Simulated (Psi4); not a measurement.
**H3NSi (SMILES [N][SiH3]), step by step**

Wanted: a structure relaxation (U-wB97X-D/def2-SVP), then the harmonic vibrations of H3NSi. 

Program for the calculation: Psi4 1.11.

### Step 1. Starting point

The species is H3NSi (5 atoms), typed as a triplet with charge 0. As SMILES, `[N][SiH3]`. The shape comes from GFN2-xTB, which is rough for such elements, and wasn't checked as a minimum. The run starts from this shape.

Bond lengths: N1–Si2 1.655 Å, Si2–H3 1.476 Å, Si2–H4 1.476 Å, Si2–H5 1.476 Å. Angles: N1–Si2–H3 111.3°, N1–Si2–H4 111.1°, N1–Si2–H5 111.1°, H3–Si2–H4 107.7°, H3–Si2–H5 107.7°, H4–Si2–H5 107.7°.

### Step 2. A structure relaxation at U-wB97X-D/def2-SVP (density fitting) (run 1)

Contents of run.py:

```python
import numpy as np
from ase.calculators.psi4 import Psi4
from ase import Atoms
from ase.optimize import LBFGS

a = Atoms(['N', 'Si', 'H', 'H', 'H'], positions=[
    [-1.536630, 0.334330, 0.479510],
    [0.010240, -0.002340, -0.003820],
    [0.064950, -0.313200, -1.445390],
    [0.555100, -1.162980, 0.727210],
    [0.906340, 1.144190, 0.242490],
])
calc = Psi4(atoms=a, method='wb97x-d', basis='def2-SVP', memory='1600MB', num_threads=1, charge=0, multiplicity=3, label='calc', reference='uks')
a.calc = calc

opt = LBFGS(a)
done = opt.run(fmax=0.02, steps=60)
print('converged:', done)
for s, p in zip(a.symbols, a.positions):
    print(f'{s:2s} {p[0]:12.6f} {p[1]:12.6f} {p[2]:12.6f}')
```

The run is started by

```sh
$ python run.py
```

calc.dat:

```text
gradient() will perform analytic gradient computation.

   => Loading Basis Set <=

    Name: DEF2-SVP
    Role: ORBITAL
    Keyword: BASIS

   => WB97X-D: Empirical Dispersion <=

    Chai and Head-Gordon Dispersion Correction

        s6 =       1.000000

         ---------------------------------------------------------
                                   SCF
                              UKS Reference
                        1 Threads,   1525 MiB Core
         ---------------------------------------------------------

  ==> Geometry <==

    Molecular point group: c1
    Full point group: C1

    Geometry (in Angstrom), charge = 0, multiplicity = 3:

       Center              X                  Y                   Z               Mass
    ------------   -----------------  -----------------  -----------------  -----------------
         N           -1.190011241576     0.258933679876     0.371253176468    14.003074004430
         SI           0.493407023730    -0.107369023099    -0.153970611586    27.976926534650
         H            0.490918580435    -0.413196717557    -1.612812701662     1.007825032230
         H            0.993454547313    -1.283774861067     0.612563981145     1.007825032230
         H            1.353225994977     1.079788843207     0.116105950572     1.007825032230

  Running in c1 symmetry.

[... 134 lines left out ...]
   @DF-UKS iter SAD:  -344.91674426352978   -3.44917e+02   0.00000e+00
[... 2 lines left out ...]
   @DF-UKS iter   3:  -345.75772404011894   -4.43301e-02   7.38201e-04 DIIS/ADIIS
[... 2 lines left out ...]
   @DF-UKS iter   6:  -345.76074739637818   -3.98891e-05   2.46819e-05 DIIS
[... 2 lines left out ...]
   @DF-UKS iter   9:  -345.76075107204503   -6.37198e-09   2.46435e-07 DIIS
[... 2 lines left out ...]
   @DF-UKS iter  12:  -345.76075107231708   -3.41061e-12   6.87823e-09 DIIS
[... 10 lines left out ...]
   @S^2 Expected:                2.000000000E+00
[... 2 lines left out ...]
   @S   Observed:                1.000000000E+00
[... 47 lines left out ...]
    Nuclear Repulsion Energy =             48.4936411247619006
[... 2 lines left out ...]
    DFT Exchange-Correlation Energy =     -20.5771996738572973
[... 2 lines left out ...]
    Total Energy =                       -345.7607510723170208
[... 25 lines left out ...]
 Dipole Z            :          0.6370866           -0.8332919           -0.1962054
[... 59 lines left out ...]
  ==> DFT Potential <==

   => LibXC <=

    Version 7.1.2

   => Composite Functional: WB97X-D <=

    wB97X-D Hyb-GGA Exchange-Correlation Functional

    Deriv               =              1
    GGA                 =           TRUE
    Meta                =          FALSE

    Exchange Hybrid     =           TRUE
    MP2 Hybrid          =          FALSE

   => Exchange-Correlation Functionals <=

    1.0000   wB97X-D range-separated functional

   => Exact (HF) Exchange <=

    0.7780            HF,LR [omega = 0.2000]
    0.2220               HF

   => LibXC Density Thresholds  <==

    XC_HYB_GGA_XC_WB97X_D:  1.00E-14

   => Molecular Quadrature <=

    Radial Scheme          =       TREUTLER
    Pruning Scheme         =           NONE
    Nuclear Scheme         =       TREUTLER

    Blocking Scheme        =         OCTREE
    BS radius alpha        =              1
    Pruning alpha          =              1
    Radial Points          =             75
    Spherical Points       =            302
    Total Points           =         108910
    Total Blocks           =            887
    Max Points             =            256
    Max Functions          =             47
    Weights Tolerance      =       1.00E-15

  -Total Gradient:
     Atom            X                  Y                   Z
    ------   -----------------  -----------------  -----------------
       1       -0.000183177966     0.000043542471     0.000098250092
       2       -0.000212725306     0.000029001202     0.000047071429
       3        0.000114592804    -0.000009070229     0.000016255631
       4        0.000045221177     0.000045630328    -0.000053900005
       5        0.000035198640    -0.000073930330    -0.000035746049

	total time  =          0 seconds =       0.00 minutes
```

On the terminal:

```text
Step     Time          Energy          fmax
LBFGS:    0 18:09:20    -9408.353371        3.980924
LBFGS:    1 18:09:24    -9408.593480        0.722325
LBFGS:    2 18:09:28    -9408.615253        0.402964
LBFGS:    3 18:09:32    -9408.628352        0.160305
LBFGS:    4 18:09:35    -9408.629117        0.069356
LBFGS:    5 18:09:39    -9408.629257        0.024059
LBFGS:    6 18:09:43    -9408.629270        0.011302
converged: True
N     -1.618156     0.352043     0.504614
Si     0.065262    -0.014260    -0.020610
H      0.062774    -0.320088    -1.479452
H      0.565310    -1.190666     0.745925
H      0.925081     1.172898     0.249466
```

It took 29 s on 1 thread of AMD EPYC 9R45 (Zen 5), shared host; peak memory 0.46 GiB.

Steps, from the record of the run:

```csv
step,energy from the first frame kept (eV),largest force (eV/Å)
0,0.0000,3.9809
1,-0.2401,0.7223
2,-0.2619,0.4030
3,-0.2750,0.1603
4,-0.2757,0.0694
5,-0.2759,0.0241
6,-0.2759,0.0113
```

After the run. Bond lengths: N1–Si2 1.801 Å, Si2–H3 1.491 Å, Si2–H4 1.490 Å, Si2–H5 1.490 Å. Angles: N1–Si2–H3 109.0°, N1–Si2–H4 108.9°, N1–Si2–H5 108.9°, H3–Si2–H4 110.0°, H3–Si2–H5 110.0°, H4–Si2–H5 110.0°.

### Step 3. Vibrational wavenumbers at U-wB97X-D/def2-SVP (density fitting) (run 2)

Contents of h3nsi.xyz:

```xyz
5
H3NSi
N     -1.627594     0.354073     0.507428
Si     0.055825    -0.012230    -0.017796
H      0.053336    -0.318058    -1.476638
H      0.555872    -1.188636     0.748739
H      0.915644     1.174928     0.252281
```

Contents of run.py:

```python
import numpy as np
from ase.calculators.psi4 import Psi4
from ase.io import read
from ase.vibrations import Vibrations

atoms = read('h3nsi.xyz')
calc = Psi4(atoms=atoms, method='wb97x-d', basis='def2-SVP', memory='1600MB', num_threads=1, charge=0, multiplicity=3, label='calc', reference='uks')
atoms.calc = calc

vib = Vibrations(atoms, delta=0.02)
vib.run()
vib.summary()
```

The run is started by

```sh
$ python run.py
```

calc.dat, shortened:

```text
[...]
  Running in c1 symmetry.
[...]
   @DF-UKS iter   4:  -345.76031209794201   -2.61830e-03   2.57953e-04 DIIS/ADIIS
[...]
   @DF-UKS iter  12:  -345.76073479886225   -3.83864e-10   4.04093e-08 DIIS
[...]
  -Total Gradient:
     Atom            X                  Y                   Z
    ------   -----------------  -----------------  -----------------
       1       -0.000114657031     0.000119184486     0.000174862350
       2       -0.000807576933    -0.000816441127    -0.001080311870
       3       -0.000181533766    -0.000399259451    -0.000031169526
       4        0.000164702742     0.000257719067     0.000068156197
       5        0.000717242532     0.000854361751     0.000923955314
[...]
```

Standard output:

```text
---------------------
  #    meV     cm^-1
---------------------
  0    3.8i     31.0i
  1    2.0i     16.1i
  2    0.7i      5.3i
  3    0.9       6.9
  4    1.3      10.3
  5    2.0      16.5
  6   70.9     571.5
  7   70.9     572.0
  8   91.4     737.0
  9  116.0     935.3
 10  116.0     935.9
 11  116.1     936.2
 12  279.1    2250.9
 13  279.4    2253.1
 14  279.4    2253.6
---------------------
Zero-point energy: 0.712 eV
```

It took 2.2 min on 1 thread of AMD EPYC 9R45 (Zen 5), shared host; peak memory 0.82 GiB.

### Step 4. What came out

```
                                                     quantity          value
           run 1, U-wB97X-D/def2-SVP: total energy at the end  -345.76075 Eh
                     run 1, U-wB97X-D/def2-SVP: dipole moment         1.71 D
run 1, U-wB97X-D/def2-SVP: HOMO energy (highest over α and β)      -10.28 eV
 run 1, U-wB97X-D/def2-SVP: LUMO energy (lowest over α and β)       -1.00 eV
                 run 1, U-wB97X-D/def2-SVP: dispersion energy   -2.64 kJ/mol
                              run 1, U-wB97X-D/def2-SVP: ⟨S²⟩          2.008
```

In words: The optimisation (run 1, U-wB97X-D/def2-SVP) took 6 steps and changed the energy by -0.276 eV.
